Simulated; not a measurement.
Input file for the program: R-RI-MP2/aug-cc-pVTZ on C2H2 (SMILES C#C) with ghost functions, monomers drawn apart or pushed together. Files ending in .json are basis or fitting sets from the Basis Set Exchange.

Input:
```yaml
crystal:
  periodic: [false, false, false]
  atoms:
    - {symbol: C, position_ang: [0.02740433, -0.06384661, -1.16162393]}
    - {symbol: C, position_ang: [-0.01756274, 0.00859907, 0.03286184]}
    - {symbol: H, position_ang: [0.06687761, -0.12775417, -2.22156615]}
    - {symbol: H, position_ang: [-0.05588855, 0.07136604, 1.09553516]}
basis:
  gaussian:
    orbitals: aug-cc-pVTZ
    fitting: {mean_field: def2-universal-JKFIT, correlation: aug-cc-pVTZ-RIFIT.json}
    ghost_atoms:
      - {symbol: C, position_ang: [-0.35862447, 0.51461405, 4.21032709]}
      - {symbol: C, position_ang: [0.34537471, -0.44997254, 4.12608434]}
      - {symbol: H, position_ang: [-0.98317767, 1.37130439, 4.28901013]}
      - {symbol: H, position_ang: [0.97001679, -1.30697719, 4.05106869]}
magnetization: {spin_polarized: false}
correlation: {method: mp2, electrons: outside_noble_gas}
scf: {lower_state_search: off}
```

Output:

```
WARN dft: RAYON_NUM_THREADS=1 ignored (pool sized by the plan → 1); use --threads N
Functional definition: HF
these checks for a lower state are left out or cut short: stability, starts, cluster_reference, orbital_swaps, neighbouring_geometries, increment
integrals: 0.23 GiB planned
372 factors; integrals over basis functions are off by at most 8.8e-1 eV
mean field: 0.40 GiB planned
mean field evaluation 1: about -2089.5640 eV, gradient 2.5e1 eV
mean field evaluation 2: about -2091.0217 eV, gradient 8.4e0 eV
mean field evaluation 4: about -2091.2110 eV, gradient 1.1e-1 eV
mean field evaluation 8: about -2091.2111 eV, gradient 1.3e-6 eV
mean field -2091.21107282 eV, -76.8505894522 hartree, gradient 1.3e-6 eV, S^2 0.000000; 0 other end points of the search recorded, 0 dependent functions left out
2 core orbitals not correlated
608 factors; their error is unknown
reference -2091.21107282 eV, -76.8505894522 hartree; 5, 5 occupied and 269, 269 virtual orbitals, 608 factors
second order -8.52048380 eV of doubles, -0.00000000 eV of singles
Total energy: -2099.73155662 eV, -77.1637114566 hartree
Checks for a lower state left out: stability, starts, cluster_reference, orbital_swaps, neighbouring_geometries, increment
```

The run converged.

Cost: around 1.6 core-seconds (rough).
